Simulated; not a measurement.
Input (PBE-QIDH/def2-TZVPD):

Input:
```yaml
crystal:
  periodic: [false, false, false]
  atoms:
    - {symbol: C, position_ang: [0.01271391, 0.96429296, 0.09450453]}
    - {symbol: C, position_ang: [0.74968012, -0.36903942, 0.02506042]}
    - {symbol: C, position_ang: [-0.75912986, -0.34917026, 0.02530572]}
    - {symbol: H, position_ang: [0.01871361, 1.43221813, -0.90372881]}
    - {symbol: H, position_ang: [1.21151338, -0.75423325, -0.89420606]}
    - {symbol: H, position_ang: [1.27979107, -0.73318520, 0.91105030]}
    - {symbol: H, position_ang: [-1.29835796, -0.69923418, 0.91146945]}
    - {symbol: H, position_ang: [-1.23124509, -0.72206515, -0.89380892]}
basis:
  gaussian:
    orbitals: def2-TZVPD
hamiltonian:
  xc: {name: PBE-QIDH}
total_charge: -1
magnetization: {spin_polarized: false}
correlation: {electrons: outside_noble_gas}
```

Output:

```
Functional definition: PBE-QIDH
integrals: 0.16 GiB planned
1078 factors; integrals over basis functions are off by at most 1.2e-3 eV
mean field: 0.68 GiB planned
mean field evaluation 1: about -3179.4341 eV, gradient 2.2e1 eV
mean field evaluation 2: about -3179.4337 eV, gradient 2.2e1 eV
mean field evaluation 4: about -3180.8484 eV, gradient 3.0e0 eV
mean field evaluation 8: about -3180.8802 eV, gradient 4.9e-2 eV
mean field evaluation 16: about -3180.8803 eV, gradient 1.8e-5 eV
mean field -3180.88026139 eV, -116.8951935280 hartree, gradient 4.1e-6 eV, S^2 0.000000; 0 other end points of the search recorded, 0 dependent functions left out
3 core orbitals not correlated
reference -3180.88027397 eV, -116.8951939903 hartree; 9, 9 occupied and 144, 144 virtual orbitals, 1078 factors
second order -16.00506658 eV of doubles, -0.00000000 eV of singles
Total energy: -3186.21529617 eV, -117.0912524398 hartree
```

It need not be the lowest isomer of its formula. Whether it binds its extra electron was not tested at this geometry.
